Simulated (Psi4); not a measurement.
**wB97M-V/cc-pVDZ (density fitting with cc-pvdz-jkfit, sweep point 2) run of SiO (SMILES O=[Si])**

What is the vertical singlet–triplet gap of SiO at wB97M-V/cc-pVDZ (density fitting with cc-pvdz-jkfit, sweep point 2)? 

The results are computed with Psi4 1.11.

## Step 1: The molecule

The species is SiO (2 atoms), meant as a singlet with charge 0. As SMILES, `O=[Si]`. The shape is that of a PBE0-D4/def2-TZVP optimisation.

Bond lengths: O1–Si2 1.509 Å.

## Step 2: The energy at wB97M-V/cc-pVDZ (density fitting with cc-pvdz-jkfit, sweep point 2)

osi.dat reads:

```
memory 1600 MB

molecule {
  0 1
  O     -0.640700     0.231500    -0.324000
  Si     0.640700    -0.231500     0.324000
  symmetry c1
}

set {
  puream               true
  scf_type             df
  dft_radial_points    99
  dft_spherical_points 590
  df_basis_scf         cc-pvdz-jkfit
}

energy_value, wavefunction = energy("wb97m-v/cc-pVDZ", return_wfn=True)
print_variables()
```

Launch:

```console
psi4 -i osi.dat -o osi.out -n 1
```

osi.out:

```text
[...]
  Running in c1 symmetry.
[...]
  Nuclear repulsion =   39.283332351226669
[...]
  Multiplicity = 1
[...]
  Nalpha       = 11
  Nbeta        = 11
[...]
    Number of basis functions: 32
[...]
   @DF-RKS iter   1:  -364.47744973522845   -5.78049e-01   2.16889e-02 ADIIS/DIIS
[...]
   @DF-RKS iter   8:  -364.68650333466007   -1.18952e-08   9.79299e-07 DIIS
[...]
    Orbital Energies [Eh]
    ---------------------
    Doubly Occupied:
       1A    -66.449090     2A    -19.328017     3A     -5.477876
       4A     -3.792031     5A     -3.792031     6A     -3.788113
       7A     -1.067547     8A     -0.539280     9A     -0.428402
      10A     -0.428402    11A     -0.398058
[...]
  @DF-RKS Final Energy:  -364.68650333466007
   => Energetics <=
    Nuclear Repulsion Energy =             39.2833323512266688
    One-Electron Energy =                -583.0027695919935695
    Two-Electron Energy =                 201.2077937869036361
    DFT Exchange-Correlation Energy =     -22.2679359423379175
    Empirical Dispersion Energy =           0.0000000000000000
    VV10 Nonlocal Energy =                  0.0930760615411046
    Total Energy =                       -364.6865033346600740
[...]
 Multipole Moments:
 ------------------------------------------------------------------------------------
     Multipole            Electronic (a.u.)      Nuclear  (a.u.)        Total (a.u.)
 ------------------------------------------------------------------------------------
 L = 1.  Multiply by 2.5417464519 to convert [e a0] to [Debye]
 Dipole X            :          0.0000000            0.0000000            0.0000000
 Dipole Y            :          0.0000000            0.0000000            0.0000000
 Dipole Z            :          1.1096176            0.0073522            1.1169699
 Magnitude           :                                                    1.1169699
[...]
```

It took 13 s on 1 thread of Intel Xeon Platinum 8375C at 2.90GHz (Ice Lake), shared host; peak memory 0.49 GiB.

## Step 3: The triplet

input.in reads:

```
memory 1600 MB

molecule system {
  0 3
  O     -0.640700     0.231500    -0.324000
  Si     0.640700    -0.231500     0.324000
  units angstrom
  symmetry c1
}

set globals {
  basis                cc-pVDZ
  reference            uks
  puream               true
  scf_type             df
  dft_radial_points    99
  dft_spherical_points 590
  df_basis_scf         cc-pvdz-jkfit
  maxiter              150
}

e_tot, wfn = energy("wb97m-v", return_wfn=True)
```

Launch:

```console
psi4 input.in input.out -n 1
```

input.out:

```text
[...]
  Running in c1 symmetry.
[...]
  Nuclear repulsion =   39.283332351226669
[...]
  Multiplicity = 3
[...]
  Nalpha       = 12
  Nbeta        = 10
[...]
    Number of basis functions: 32
[...]
   @DF-UKS iter   1:  -364.27812636001630   -3.78726e-01   2.20800e-02 ADIIS/DIIS
[...]
   @DF-UKS iter  11:  -364.51885535462679   -3.65607e-08   5.72301e-07 DIIS
[...]
   @S^2 Observed:                2.006203245E+00
[...]
    Orbital Energies [Eh]
    ---------------------
    Alpha Occupied:
       1A    -66.481414     2A    -19.367697     3A     -5.507128
       4A     -3.824333     5A     -3.821440     6A     -3.819306
       7A     -1.114314     8A     -0.593264     9A     -0.475285
      10A     -0.463352    11A     -0.455152    12A     -0.227526
    Alpha Virtual:
      13A     -0.007667    14A      0.112622    15A      0.296133
      16A      0.364352    17A      0.368294    18A      0.413656
      19A      0.417617    20A      0.430618    21A      0.511920
      22A      0.518094    23A      0.800191    24A      1.124731
      25A      1.126995    26A      1.136532    27A      1.800937
[...]
  @DF-UKS Final Energy:  -364.51885535462679
   => Energetics <=
    Nuclear Repulsion Energy =             39.2833323512266688
    One-Electron Energy =                -582.2840725635747958
    Two-Electron Energy =                 200.6386941453604322
    DFT Exchange-Correlation Energy =     -22.2498161005025423
    Empirical Dispersion Energy =           0.0000000000000000
    VV10 Nonlocal Energy =                  0.0930068128633703
    Total Energy =                       -364.5188553546267940
[...]
 Multipole Moments:
 ------------------------------------------------------------------------------------
     Multipole            Electronic (a.u.)      Nuclear  (a.u.)        Total (a.u.)
 ------------------------------------------------------------------------------------
 L = 1.  Multiply by 2.5417464519 to convert [e a0] to [Debye]
 Dipole X            :          0.0000000            0.0000000            0.0000000
 Dipole Y            :          0.0000000            0.0000000            0.0000000
 Dipole Z            :          1.0038998            0.0073522            1.0112520
 Magnitude           :                                                    1.0112520
[...]
```

Wall time 18 s (1 thread of Intel Xeon Platinum 8375C at 2.90GHz (Ice Lake), shared host); peak memory 0.49 GiB.

## Step 4: Results

Level: wB97M-V/cc-pVDZ (density fitting with cc-pvdz-jkfit, sweep point 2).

```
                                        quantity          value
                           singlet: total energy  -364.68650 Eh
                          singlet: dipole moment         2.84 D
                            singlet: HOMO energy      -10.83 eV
                            singlet: LUMO energy        0.51 eV
                          singlet: HOMO–LUMO gap       11.34 eV
                           triplet: total energy  -364.51886 Eh
                          triplet: dipole moment         2.57 D
     triplet: HOMO energy (highest over α and β)       -6.19 eV
      triplet: LUMO energy (lowest over α and β)       -3.87 eV
                                   triplet: ⟨S²⟩          2.006
vertical energy of the triplet above the singlet       4.562 eV
```

In words: At this shape the triplet lies 4.56 eV (105 kcal/mol) above the singlet.
